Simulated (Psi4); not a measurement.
# C5H12S (neopentyl mercaptan) at B3LYP/6-31G(d) (Cartesian functions)

What is the vertical ionisation energy of C5H12S (neopentyl mercaptan) at B3LYP/6-31G* (Cartesian functions)? 

The calculation is run with Psi4 1.11.

**1. The system as given**

C5H12S has 18 atoms, charge 0, and is taken as a singlet. As SMILES, `CC(C)(C)CS`. Geometry: relaxed at PBE0-D4/def2-TZVP. This is one conformer, not always the lowest.

Some bond lengths: C1–C2 1.524 Å, C2–C3 1.528 Å, C2–C4 1.524 Å, C2–C5 1.534 Å, C5–S6 1.813 Å, C1–H7 1.093 Å, C1–H8 1.092 Å, C1–H9 1.094 Å, C3–H10 1.094 Å, C3–H11 1.093 Å, C3–H12 1.094 Å, C4–H13 1.094 Å, C4–H14 1.093 Å, C4–H15 1.092 Å, C5–H16 1.093 Å, C5–H17 1.094 Å. Some angles: C1–C2–C3 109.4°, C1–C2–C4 109.9°, C1–C2–C5 110.6°, C3–C2–C4 109.5°, C3–C2–C5 106.9°, C4–C2–C5 110.5°, C2–C5–S6 117.3°, C2–C1–H7 110.5°, C2–C1–H8 111.2°, C2–C1–H9 111.2°.

**2. Energy and forces at B3LYP/6-31G(d) (Cartesian functions)**

File job.in:

```
memory 1.6 GB

molecule mol {
  C     -0.641340    -1.304810    -0.273210
  C      0.184780    -0.042780    -0.055390
  C      1.539990    -0.420320     0.540390
  C      0.394010     0.675710    -1.382910
  C     -0.502560     0.884460     0.954430
  S     -2.147380     1.510940     0.521380
  H     -0.113250    -1.998370    -0.932460
  H     -1.602360    -1.072140    -0.737440
  H     -0.831790    -1.822090     0.672290
  H      2.152770     0.467340     0.721830
  H      2.091660    -1.073650    -0.140550
  H      1.422480    -0.949480     1.490460
  H      1.018080     1.564990    -1.254040
  H      0.891910     0.018290    -2.100300
  H     -0.559640     0.990310    -1.811710
  H     -0.564710     0.399610     1.931530
  H      0.100350     1.787370     1.087330
  H     -2.832970     0.384650     0.768360
  symmetry c1
}

set basis 6-31G*
set puream false
set e_convergence 1e-09
set d_convergence 1e-08
set scf_type pk
set dft_radial_points 99
set dft_spherical_points 590

e, wfn = gradient('b3lyp', return_wfn=True)
oeprop(wfn, 'WIBERG_LOWDIN_INDICES', 'MULLIKEN_CHARGES', 'LOWDIN_CHARGES', title='B3LYP')
```

The run is started by

```
$ psi4 job.in job.out -n 1
```

job.out:

```text
[...]
  Running in c1 symmetry.
[...]
  Nuclear repulsion =  318.524225665735401
[...]
  Multiplicity = 1
[...]
  Nalpha       = 29
  Nbeta        = 29
[...]
    Number of basis functions: 118
[...]
   @RKS iter   1:  -595.45370953750137   -1.57250e-01   8.17894e-03 DIIS/ADIIS
[...]
   @RKS iter  12:  -595.95329043855565   -2.72848e-12   2.62556e-09 DIIS
[...]
    Orbital Energies [Eh]
    ---------------------
    Doubly Occupied:
       1A    -88.867861     2A    -10.211971     3A    -10.198940
       4A    -10.175647     5A    -10.173369     6A    -10.167912
       7A     -7.931733     8A     -5.896723     9A     -5.892957
      10A     -5.886125    11A     -0.838283    12A     -0.758775
      13A     -0.690234    14A     -0.685735    15A     -0.644587
      16A     -0.536478    17A     -0.469300    18A     -0.459798
      19A     -0.444976    20A     -0.424409    21A     -0.400697
      22A     -0.380194    23A     -0.370652    24A     -0.364693
      25A     -0.346176    26A     -0.333447    27A     -0.325745
      28A     -0.310707    29A     -0.233265
[...]
  @RKS Final Energy:  -595.95329043855565
   => Energetics <=
    Nuclear Repulsion Energy =            318.5242256657354005
    One-Electron Energy =               -1446.9742795926001691
    Two-Electron Energy =                 578.8219217712132831
    DFT Exchange-Correlation Energy =     -46.3251582829042761
    Empirical Dispersion Energy =           0.0000000000000000
    VV10 Nonlocal Energy =                  0.0000000000000000
    Total Energy =                       -595.9532904385556549
[...]
 Multipole Moments:
 ------------------------------------------------------------------------------------
     Multipole            Electronic (a.u.)      Nuclear  (a.u.)        Total (a.u.)
 ------------------------------------------------------------------------------------
 L = 1.  Multiply by 2.5417464519 to convert [e a0] to [Debye]
 Dipole X            :         -6.6845006            7.0861195            0.4016189
 Dipole Y            :          5.4695858           -6.0037650           -0.5341792
 Dipole Z            :          1.9004198           -1.7630891            0.1373307
 Magnitude           :                                                    0.6822792
[...]
  -Total Gradient:
     Atom            X                  Y                   Z
    ------   -----------------  -----------------  -----------------
       1        0.002377200480     0.004221990633     0.001083561537
       2       -0.000200566050    -0.000096189953    -0.000132545143
       3       -0.004239684048     0.001320563048    -0.001774814721
       4       -0.000547592284    -0.002072675312     0.004562601907
       5       -0.005308301137    -0.000859754551    -0.005179900438
       6        0.010047647444    -0.008684121816     0.002140468411
       7       -0.000573768589     0.001919498227     0.001311809911
       8        0.001841208506     0.000584738271     0.000947496419
       9        0.000696686301     0.001652443113    -0.001684439891
      10       -0.001774488009    -0.001420174975    -0.000594823443
      11       -0.001647211613     0.001412116954     0.001024216626
      12       -0.000479175865     0.001183974520    -0.002051233288
[...]
  Mulliken Charges: (a.u.)
   Center  Symbol    Alpha    Beta     Spin     Total
       1     C     3.22441  3.22441  0.00000 -0.44883
       2     C     2.94614  2.94614  0.00000  0.10772
       3     C     3.22048  3.22048  0.00000 -0.44096
       4     C     3.22219  3.22219  0.00000 -0.44437
       5     C     3.21089  3.21089  0.00000 -0.42178
       6     S     8.04214  8.04214  0.00000 -0.08428
       7     H     0.42800  0.42800  0.00000  0.14400
       8     H     0.42545  0.42545  0.00000  0.14909
       9     H     0.43271  0.43271  0.00000  0.13457
      10     H     0.42979  0.42979  0.00000  0.14042
      11     H     0.42729  0.42729  0.00000  0.14541
[...]
```

Wall time 90 s (1 thread of Intel Xeon Platinum 8375C at 2.90GHz (Ice Lake), shared host); peak memory 0.78 GiB.

**3. The doublet cation**

File run.py:

```python
import psi4

psi4.set_memory('1600 MB')
psi4.set_num_threads(1)
psi4.set_output_file('c5h12s.out', False)

mol = psi4.geometry("""
1 2
C     -1.21195695    -2.46573354    -0.51629207
C      0.34918359    -0.08084248    -0.10467193
C      2.91015933    -0.79428968     1.02118910
C      0.74457099     1.27690684    -2.61332116
C     -0.94970076     1.67138717     1.80361131
S     -4.05796009     2.85526279     0.98526541
H     -0.21401148    -3.77637200    -1.76209402
H     -3.02802155    -2.02605097    -1.39355963
H     -1.57185529    -3.44325107     1.27044398
H      4.06814571     0.88314461     1.36406101
H      3.95266455    -2.02890445    -0.26560101
H      2.68809762    -1.79425716     2.81656120
H      1.92389237     2.95740249    -2.36979215
H      1.68546563     0.03456309    -3.96899178
H     -1.05756633     1.87141468    -3.42363572
H     -1.06714724     0.75515346     3.65006270
H      0.18963402     3.37763978     2.05475591
H     -5.35353742     0.72688315     1.45198997
units bohr
symmetry c1
""")

options = {'reference': 'uks', 'puream': False, 'e_convergence': 1e-09, 'd_convergence': 1e-08, 'scf_type': 'pk', 'dft_radial_points': 99, 'dft_spherical_points': 590, 'maxiter': 100}
psi4.set_options(options)

e_tot, wfn = psi4.gradient('b3lyp/6-31G*', return_wfn=True)
print('gradient / Eh bohr^-1')
print(e_tot.np.round(6))
print(f'energy = {wfn.energy():.10f} Eh')
```

The run is started by

```
$ python run.py
```

c5h12s.out, shortened:

```text
[...]
  Running in c1 symmetry.
[...]
  Nuclear repulsion =  318.524225754701718
[...]
  Multiplicity = 2
[...]
  Nalpha       = 29
  Nbeta        = 28
[...]
    Number of basis functions: 118
[...]
   @UKS iter   1:  -595.15168916916627    1.44770e-01   7.97854e-03 DIIS/ADIIS
[...]
   @UKS iter  16:  -595.62650484971266   -2.95586e-12   7.36036e-09 DIIS
[...]
   @S^2 Observed:                7.532464543E-01
[...]
  @UKS Final Energy:  -595.62650484971266
   => Energetics <=
    Nuclear Repulsion Energy =            318.5242257547017175
    One-Electron Energy =               -1434.5381748723377768
    Two-Electron Energy =                 566.4505651496804148
    DFT Exchange-Correlation Energy =     -46.0631208817571220
    Empirical Dispersion Energy =           0.0000000000000000
    VV10 Nonlocal Energy =                  0.0000000000000000
    Total Energy =                       -595.6265048497126600
[...]
 Multipole Moments:
[...]
  -Total Gradient:
     Atom            X                  Y                   Z
    ------   -----------------  -----------------  -----------------
       1        0.004978594240     0.003859765220    -0.004675511493
       2       -0.010400345070     0.023362428741     0.019363392766
       3       -0.002066959215    -0.004572122422    -0.009916812449
       4       -0.002417493478    -0.009414807963     0.002106090431
       5        0.001758544961    -0.023965363192    -0.014827345086
       6       -0.007223713222    -0.001894231294    -0.000675326740
       7       -0.000395976836     0.000030408965     0.000061838001
       8        0.003597567684     0.001424085685     0.002980736440
       9        0.000878303661     0.002708001594    -0.000450511472
      10       -0.002360700373    -0.000340257493     0.000178722168
      11        0.000781669381     0.000726984911     0.002319373353
      12       -0.001356063529     0.001936585077    -0.000819491982
[...]
```

The script printed:

```text
gradient / Eh bohr^-1
[[ 4.9790e-03  3.8600e-03 -4.6760e-03]
 [-1.0400e-02  2.3362e-02  1.9363e-02]
 [-2.0670e-03 -4.5720e-03 -9.9170e-03]
 [-2.4170e-03 -9.4150e-03  2.1060e-03]
 [ 1.7590e-03 -2.3965e-02 -1.4827e-02]
 [-7.2240e-03 -1.8940e-03 -6.7500e-04]
 [-3.9600e-04  3.0000e-05  6.2000e-05]
 [ 3.5980e-03  1.4240e-03  2.9810e-03]
 [ 8.7800e-04  2.7080e-03 -4.5100e-04]
 [-2.3610e-03 -3.4000e-04  1.7900e-04]
 [ 7.8200e-04  7.2700e-04  2.3190e-03]
 [-1.3560e-03  1.9370e-03 -8.1900e-04]
 [-7.5500e-04 -1.6760e-03  2.0370e-03]
 [-3.3600e-04  7.2200e-04 -5.4000e-04]
 [ 3.6600e-03 -1.3080e-03  3.7020e-03]
 [ 5.4780e-03  4.8310e-03 -1.8360e-03]
 [ 4.6000e-04 -2.3480e-03  1.9990e-03]
 [ 5.7210e-03  5.9180e-03 -1.0080e-03]]
energy = -595.6265048497 Eh
```

It took 2.5 min on 1 thread of Intel Xeon Platinum 8375C at 2.90GHz (Ice Lake), shared host; peak memory 0.77 GiB.

**4. What came out**

Level: B3LYP/6-31G* (Cartesian functions).

| quantity | value |
| --- | --- |
| singlet C5H12S: total energy | -595.95329 Eh |
| singlet C5H12S: dipole moment | 1.73 D |
| singlet C5H12S: HOMO energy | -6.35 eV |
| singlet C5H12S: LUMO energy | 0.91 eV |
| singlet C5H12S: HOMO–LUMO gap | 7.25 eV |
| singlet C5H12S: largest force on an atom | 0.692 eV/Å |
| doublet cation: total energy | -595.62650 Eh |
| doublet cation: HOMO energy (highest over α and β) | -13.50 eV |
| doublet cation: LUMO energy (lowest over α and β) | -11.34 eV |
| doublet cation: ⟨S²⟩ | 0.753 |
| doublet cation: largest force on an atom | 1.649 eV/Å |
| vertical ionisation energy (to the doublet cation) | 8.892 eV |

What this shows: The vertical ionisation energy comes to 8.89 eV (858 kJ/mol). The largest force (singlet C5H12S) is 0.69 eV/Å: the shape isn't a stationary point for this species at this level. The negative HOMO energy of the first species, 6.35 eV, lies 2.54 eV below that difference.
